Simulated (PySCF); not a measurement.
Compound: C2H3N3.
Numbering: `[cH:1]1[cH:2][nH:3][n:4][n:5]1` (hydrogens: H6 on C1; H7 on C2; H8 on N3)

Method used: PBE0-D3(BJ)/def2-SVP geometry optimisation, gas phase (PySCF 2.14.0).

**Question.** Give the optimised bond lengths and angles.

**Answer.** 
```tsv
bond	length (Å)
C1–C2	1.377
C2–N3	1.351
N3–N4	1.330
N4–N5	1.289
C1–N5	1.357
C1–H6	1.087
C2–H7	1.086
N3–H8	1.013
```

A selection of angles:
```tsv
angle	degrees
C2–C1–N5	108.4
C2–C1–H6	129.6
N5–C1–H6	122.0
C1–C2–N3	103.1
C1–C2–H7	133.6
N3–C2–H7	123.3
C2–N3–N4	111.8
C2–N3–H8	128.7
N4–N3–H8	119.5
N3–N4–N5	107.4
C1–N5–N4	109.3
```

The 5 heavy atoms lie in one plane (0.000 Å rms). N3 (pyrrole-type nitrogen) is planar (angles 128.7°, 119.5° and 111.8°, sum 360.0°, 0.00 Å off the plane of its three neighbours). The 5-membered ring C1–C2–N3–N4–N5 has internal angles of 103.1° to 111.8°; it is planar, 0.00 Å rms from its mean plane, widest ring torsion 0°. N5 (pyridine-type nitrogen) is bent (angle 109.3°). The N–N distances run from 1.289 Å (N4–N5, aromatic) to 1.330 Å (N3–N4, aromatic), a spread of 0.041 Å.

Point group: Cs (tolerance 0.08 Å). Not checked by PBE0-D3(BJ)/def2-SVP frequencies.

Time and hardware: the PBE0-D3(BJ)/def2-SVP geometry optimisation behind this (8 atoms in its input) took 22 s of wall time on one thread of Arm Neoverse V1, with a peak memory of 0.36 GiB. The host was shared, so the time is rough.
